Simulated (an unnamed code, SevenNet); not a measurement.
Equilibrium lattice constant a of 1T (CdI2-type) ZrTe₂ at several levels of theory

No measured value is used here.

| level (code) | value (Å) |
|---|---|
| SevenNet-0 | 3.979 |
| LDA (unnamed code) | 3.841 |
| PBE (unnamed code) | 3.971 |
| rVV10 (unnamed code) | 4.015 |
| r²SCAN+rVV10 (unnamed code) | (withheld) |
| HSE06 (unnamed code) | (withheld) |
| PBE0 (unnamed code) | 4.009 |

Q: What belongs in the gaps?

A: 
- r²SCAN+rVV10 (unnamed code), value (Å): 3.991
- HSE06 (unnamed code), value (Å): 3.986

SevenNet-0, LDA, PBE, rVV10, r²SCAN+rVV10, HSE06, PBE0: the relaxation could not lower the start's symmetry, so the cell can be a saddle point above a distorted one. LDA: LDA has no dispersion term either, though it tends to give short spacings of layers, chains or molecules. PBE, HSE06, PBE0: the cell comes from a level without a dispersion term, which matters for the spacing of layers, chains or molecules. Cutoffs and k meshes differ between the levels. The unnamed code's density-functional and Hartree–Fock values are scalar-relativistic unless marked +SOC, with PAW data made under PBE.

Machine-learned potentials (SevenNet-0) are trained on DFT data: a solid inside that data is no test of them.
